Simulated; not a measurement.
Molecule: CH5O3Si (charge 0, doublet). It need not be the lowest isomer of its formula. SMILES: [CH2][Si](O)(O)O
Structure (B3LYP-D3(BJ)/def2-TZVP minimum search):
```xyz
10

C      1.5363     0.5757    -0.8331
Si     0.0074     0.0152     0.0018
O     -0.5613    -1.3862    -0.6597
O     -1.0318     1.2767    -0.1179
O      0.1985    -0.3571     1.5905
H      1.6867     1.6014    -1.1477
H      2.3739    -0.0871    -1.0188
H     -0.6769    -1.4168    -1.6125
H     -1.8145     1.2584     0.4391
H      0.2671    -1.2899     1.8097
```
Charge 0, spin multiplicity 2.


Wanted: enthalpy of formation at 298 K (from the atomisation energy, B3LYP-D3(BJ)/def2-TZVP harmonic zero-point and thermal terms from the program, and the atoms' enthalpies of formation in the G2/97 table, which holds older values for B and Si; no spin-orbit terms, and no core term in the frozen-core levels), in kJ/mol. Correlated levels leave the core frozen unless marked. UHF or UKS for open shells. No spin-orbit coupling. Non-relativistic. The coupled-cluster limit lacks core correlation, which all-electron functionals hold. Basis-set limits of correlation are two-point, X^-3; Hartree-Fock from the larger set. The bracket is a focal-point correction in the basis named.

```csv
level,program,enthalpy of formation at 298 K (kJ/mol)
PBE-D3(BJ)/def2-TZVPD,unnamed code + dftd3,-884.1
revPBE-D4/def2-TZVPD,unnamed code + dftd4,-773.3
B97M-V/def2-TZVPD,unnamed code,-825.7
B3LYP/def2-TZVPD,unnamed code,-780.3
PBE0/def2-TZVP,unnamed code,-777.3
HSE06/def2-TZVPD,unnamed code,-785.6
LC-wPBE-D3(BJ)/def2-TZVPD,unnamed code + dftd3,-832.9
```

Question: Estimate the value at RI-MP2/CBS(cc-pV(T+d)Z,cc-pV(Q+d)Z)+[CCSD(T)-MP2]/cc-pV(T+d)Z as computed with an electronic-structure code.

Answer: -862.4 kJ/mol, so LC-wPBE-D3(BJ)/def2-TZVPD differs from it by 29.5 kJ/mol.
